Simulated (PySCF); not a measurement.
Species: 2,2-dimethylthiirane, C₄H₈S.
Atom-mapped SMILES: `[CH3:1][C:2]1([CH3:3])[CH2:4][S:5]1` (hydrogens: H6, H7, H8 on C1; H9, H10, H11 on C3; H12, H13 on C4)

Structure used (PBE0-D3(BJ)/def2-TZVP), in Å, numbered top down from 1:
```xyz
13
C4H8S angstrom
C      1.239   -0.035   -0.741
C     -0.145   -0.052   -0.151
C     -0.549    1.214    0.556
C     -0.656   -1.335    0.379
S     -1.436   -0.841   -1.172
H      1.980    0.133    0.049
H      1.466   -0.978   -1.238
H      1.340    0.770   -1.471
H     -1.562    1.137    0.952
H     -0.513    2.067   -0.125
H      0.139    1.415    1.384
H     -0.010   -2.206    0.318
H     -1.300   -1.306    1.252
```

All values: wB97X-D/pcSseg-2 (PySCF, non-relativistic), on one gas-phase PBE0-D3(BJ)/def2-TZVP geometry that isn't relaxed in the solvent. The solvent is an IEF-PCM continuum (van der Waals radii × 1.2). Specific hydrogen bonds and non-electrostatic terms are outside this model.

Gas phase at wB97X-D/pcSseg-2: HOMO -8.30 eV, LUMO 1.84 eV, dipole 2.22 D.

Q: What does the continuum do to the energy, the frontier levels and the dipole at wB97X-D/pcSseg-2 in chloroform?

A: 
```csv
solvent,ε,E(solvent) − E(gas) (kcal/mol),polarisation term (kcal/mol),distortion of the solute (kcal/mol),HOMO (eV),LUMO (eV),dipole (D)
chloroform,4.711,-2.37,-2.79,0.42,-8.42,1.85,2.92
```

The polarisation term is half the interaction of the solute with the surface charges that it induces; the rest is the cost of distorting the solute's density. The sum is the electrostatic part of solvation alone.

Q: Which radius a makes the point-dipole formula ΔE = −[(ε − 1)/(2ε + 1)]·μ²/a³ give the value in chloroform, with the gas-phase dipole?

A: μ = 0.873 au and |ΔE| = 0.00378 Eh give a = 2.20 Å; the farthest nucleus lies 2.23 Å from the centroid of the nuclei. The formula assumes a rigid point dipole at the centre of a sphere.

Q: Give the dipole vector in the frame of the coordinates (D, pointing from negative to positive charge), gas and chloroform.

A: Gas (1.48, 0.47, 1.59), solvent (1.94, 0.59, 2.11). Its length changes by +32 % and its direction by less than 1°.

The pairwise dispersion term of wB97X-D wasn't added to the energies; at a given geometry it leaves orbitals and properties as they are.

Timing: two timed runs behind this (wB97X-D/pcSseg-2 NMR shielding; inputs of 13 atoms) took 58 s of wall time each, on one thread of Arm Neoverse V1. The hosts were shared with other jobs, which can slow a run.
